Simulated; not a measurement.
The gradient vanishes at this geometry of CH4.

```xyz
5

C      0.0000     0.0000     0.0000
H      1.0876     0.0000     0.0000
H      0.0000     1.0876     0.0000
H     -1.0876     0.0000     0.0000
H      0.0000    -1.0876     0.0000
```
Charge 0, spin multiplicity 1.

Problem. Minimum or saddle, according to frozen-core MP2/def2-TZVP, restricted as run?

Solution. Saddle of order 4, 4070i, 981i, 769i, 769i cm⁻¹. Vibrational wavenumbers (cm⁻¹): 4070i, 981i, 769i, 769i, 1261, 3003, 3050, 3373, 3373. The lowest imaginary mode moves mainly H2, H3, H4, H5. Stepping along it and relaxing lowers the energy by 138.2 kcal/mol: the bonds are kept, in a shape that is tetrahedral (that point against this one: sorted bond angles differing by up to 71°), and the point group is then Td (minimum). At the first point, 4070i cm⁻¹ is unusually large. Such values can signal strong coupling to another electronic state, though here the restricted mean-field solution was found to be stable.
